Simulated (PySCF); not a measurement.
CH4, triplet, at the geometry of the source list (a higher spin typed on purpose: for a closed-shell molecule this is an excited state), with bond 5-1 at 1.4 times its length; CASSCF(2,3)+NEVPT2/def2-SVP in PySCF.

Input for PySCF:
```python
from pyscf import gto, scf, mcscf, mrpt
import numpy

mol = gto.M(
    atom='''
C     0.000200   -0.000100    0.000200
H    -0.723600   -0.299900   -0.746500
H     0.098000    1.077800   -0.006500
H    -0.332600   -0.326400    0.976900
H     1.341120   -0.631780   -0.313820
''',
    basis='def2-svp',
    charge=0,
    spin=2,
    verbose=4,
)

mf = scf.ROHF(mol)
mf.kernel()
mc = mcscf.CASSCF(mf, 3, 2)
mc.fix_spin_(ss=2.0)
mc.kernel()
occ = numpy.linalg.eigvalsh(mc.fcisolver.make_rdm1(mc.ci, mc.ncas, mc.nelecas))[::-1]
ss = mc.fcisolver.spin_square(mc.ci, mc.ncas, mc.nelecas)[0]
print('natural occupations', occ.round(4), ' <S^2>', round(ss, 4))
e2 = mrpt.NEVPT(mc).kernel()
print('E(NEVPT2) = %.10f' % (mc.e_tot + e2))
```

The log (banner, timings and long lists left out):

```
PySCF version 2.14.0

[INPUT] verbose = 4
[INPUT] num. atoms = 5
[INPUT] num. electrons = 10
[INPUT] charge = 0
[INPUT] spin (= nelec alpha-beta = 2S) = 2
[INPUT] symmetry False subgroup None
[INPUT] Mole.unit = angstrom
[INPUT] Symbol           X                Y                Z      unit          X                Y                Z       unit  Magmom
[INPUT]  1 C      0.000200000000  -0.000100000000   0.000200000000 AA    0.000377945225  -0.000188972612   0.000377945225 Bohr   0.0
[INPUT]  2 H     -0.723600000000  -0.299900000000  -0.746500000000 AA   -1.367405823735  -0.566728864757  -1.410680551988 Bohr   0.0
[INPUT]  3 H      0.098000000000   1.077800000000  -0.006500000000 AA    0.185193160207   2.036746817056  -0.012283219810 Bohr   0.0
[INPUT]  4 H     -0.332600000000  -0.326400000000   0.976900000000 AA   -0.628522909030  -0.616806607058   1.846073451088 Bohr   0.0
[INPUT]  5 H      1.341120000000  -0.631780000000  -0.313820000000 AA    2.534349500177  -1.193891170978  -0.593033852411 Bohr   0.0

nuclear repulsion = 12.5382794602186
number of shells = 18
number of NR pGTOs = 52
number of NR cGTOs = 34
basis = def2-svp
ecp = {}

******** <class 'pyscf.scf.rohf.ROHF'> ********
method = ROHF
initial guess = minao
damping factor = 0
level_shift factor = 0
DIIS = <class 'pyscf.scf.diis.CDIIS'>
diis_start_cycle = 1
diis_space = 8
diis_damp = 0
SCF conv_tol = 1e-09
SCF conv_tol_grad = None
SCF max_cycles = 50
direct_scf = True
direct_scf_tol = 1e-13
num. doubly occ = 4  num. singly occ = 2
Set gradient conv threshold to 3.16228e-05
init E= -39.7599541354199
  HOMO = 0.0707548692928635  LUMO = 0.17027859021421  gap/eV = 2.70818
cycle= 1 E= -39.8628764081038  delta_E= -0.103  |g|= 0.221  |ddm|= 4.36
  HOMO = -0.0421973154844903  LUMO = 0.197943611014033  gap/eV = 6.53457
cycle= 2 E= -39.9054817302877  delta_E= -0.0426  |g|= 0.108  |ddm|= 2.78
  HOMO = 0.018407644093636  LUMO = 0.200241065362375  gap/eV = 4.94794
cycle= 3 E= -39.910344801554  delta_E= -0.00486  |g|= 0.027  |ddm|= 0.129
  HOMO = 0.0295415613202077  LUMO = 0.197293262613654  gap/eV = 4.56476
cycle= 4 E= -39.9113089574151  delta_E= -0.000964  |g|= 0.00789  |ddm|= 0.239
  HOMO = 0.033057949131964  LUMO = 0.198291674060103  gap/eV = 4.49624
cycle= 5 E= -39.9113581521119  delta_E= -4.92e-05  |g|= 0.00197  |ddm|= 0.0858
  HOMO = 0.0326486526404937  LUMO = 0.198646130550912  gap/eV = 4.51702
cycle= 6 E= -39.9113648775054  delta_E= -6.73e-06  |g|= 0.00089  |ddm|= 0.0644
  HOMO = 0.0329180707092349  LUMO = 0.198492732884229  gap/eV = 4.50552
cycle= 7 E= -39.9113663202839  delta_E= -1.44e-06  |g|= 0.000127  |ddm|= 0.0203
  HOMO = 0.0329082513397556  LUMO = 0.198499902584444  gap/eV = 4.50598
cycle= 8 E= -39.911366346763  delta_E= -2.65e-08  |g|= 2.22e-05  |ddm|= 0.00231
  HOMO = 0.0329036362012407  LUMO = 0.198498744854776  gap/eV = 4.50607
cycle= 9 E= -39.9113663471562  delta_E= -3.93e-10  |g|= 4.69e-06  |ddm|= 7.5e-05
  HOMO = 0.0329018248002044  LUMO = 0.198498970185217  gap/eV = 4.50613
Extra cycle  E= -39.9113663471787  delta_E= -2.25e-11  |g|= 1.59e-06  |ddm|= 8.95e-05
converged SCF energy = -39.9113663471787

******** <class 'pyscf.mcscf.mc1step.CASSCF'> ********
CAS (2e+0e, 3o), ncore = 4, nvir = 27
max_cycle_macro = 50
max_cycle_micro = 4
conv_tol = 1e-07
conv_tol_grad = None
orbital rotation max_stepsize = 0.02
orbital rotation threshold for CI restart = 0.01
augmented hessian ah_max_cycle = 30
augmented hessian ah_conv_tol = 1e-12
augmented hessian ah_linear dependence = 1e-14
augmented hessian ah_level shift = 1e-08
augmented hessian ah_start_tol = 2.5
augmented hessian ah_start_cycle = 3
augmented hessian ah_grad_trust_region = 3
kf_trust_region = 3
kf_interval = 4
ci_response_space = 4
ci_grad_trust_region = 3
with_dep4 0
natorb = False
canonicalization = True
sorting_mo_energy = False
ao2mo_level = 2
internal_rotation = False
******** <class 'pyscf.fci.addons.SpinPenaltyFCISolver'> ********
max. cycles = 50
conv_tol = 1e-08
davidson only = True
linear dependence = 1e-12
level shift = 0.001
max iter space = 12
nroots = 1
pspace_size = 400
spin = None
CASCI E = -39.9113663471788  S^2 = 2.0000000
Set conv_tol_grad to 0.000316228
macro iter   1 (  1 JK    1 micro), CASSCF E = -39.9113663471788  dE =  0.00000000e+00  S^2 = 2.0000000
               |grad[o]|=1.53e-06  |grad[c]|=3.97e-07  |ddm|=    0  |maxRot[o]|=    0
1-step CASSCF converged in   1 macro (  1 JK   1 micro) steps
CASSCF canonicalization
Density matrix diagonal elements [1.00000000e+00 1.00000000e+00 5.43853638e-14]
CASSCF energy = -39.9113663471788
CASCI E = -39.9113663471788  E(CI) = -1.23429435075949  S^2 = 2.0000000
natural occupations [ 1.  1. -0.]  <S^2> 2.0

******** <class 'pyscf.mrpt.nevpt2.NEVPT'> ********
NEVPT2 (2e+0e, 3o), ncore = 4, nvir = 27
root = 0

WARN: Active orbitals [2] (occs = [-1.03070091e-17]) are canonicalized with external orbitals

Natural occ [ 1.00000000e+00  1.00000000e+00 -1.03070091e-17]
Natural orbital (expansion on meta-Lowdin AOs) in CAS space
               #1        #2        #3
0 C 1s           0.00088  -0.00057   0.00071
0 C 2s           0.17257  -0.30486   0.35739
0 C 3s          -0.00706  -0.04900   0.13888
0 C 2px          0.60408  -0.52641  -0.22277
0 C 2py         -0.28423   0.24769   0.10488
0 C 2pz         -0.14146   0.12324   0.05206
0 C 3px         -0.02007  -0.08408  -0.08203
0 C 3py          0.00945   0.03955   0.03862
0 C 3pz          0.00469   0.01968   0.01919
0 C 3dxy        -0.01520  -0.00033   0.01025
0 C 3dyz         0.00357   0.00007  -0.00244
0 C 3dz^2       -0.01037  -0.00022   0.00703
0 C 3dxz        -0.00756  -0.00015   0.00509
0 C 3dx2-y2      0.01256   0.00026  -0.00848
1 H 1s          -0.07828   0.05278  -0.30558
1 H 2s           0.00338   0.02667  -0.40617
1 H 2px         -0.00088  -0.01658  -0.01120
1 H 2py         -0.00300   0.01174   0.01575
1 H 2pz         -0.00468   0.00949   0.01767
2 H 1s          -0.07819   0.05288  -0.30555
2 H 2s           0.00338   0.02667  -0.40611
2 H 2px          0.00350  -0.02163  -0.02467
2 H 2py          0.00434   0.00329  -0.00684
2 H 2pz         -0.00073   0.00496   0.00554
3 H 1s          -0.07837   0.05284  -0.30558
3 H 2s           0.00339   0.02666  -0.40601
3 H 2px          0.00120  -0.01898  -0.01765
3 H 2py         -0.00314   0.01189   0.01623
3 H 2pz          0.00451  -0.00107  -0.01061
4 H 1s           0.69554   0.68406   0.05976
4 H 2s          -0.02531   0.23921  -0.01713
4 H 2px         -0.01883   0.06144  -0.00215
4 H 2py          0.00888  -0.02896   0.00103
4 H 2pz          0.00441  -0.01439   0.00048
<CAS-nat-orb|mo-hf>  5      5        1.00000000
<CAS-nat-orb|mo-hf>  6      6        1.00000000
<CAS-nat-orb|mo-hf>  7      7        1.00000000
Sr    (-1)',   E = -0.00006064375935
Si    (+1)',   E = -0.00039051575876
Sijrs (0)  ,   E = -0.08731601279051
Sijr  (+1) ,   E = -0.01275642591949
Srsi  (-1) ,   E = -0.02694154932231
Srs   (-2) ,   E = -0.00127136343604
Sij   (+2) ,   E = -0.00061777236824
Sir   (0)' ,   E = -0.00866760416462
Nevpt2 Energy = -0.138021887519323
E(NEVPT2) = -40.0493882347
```
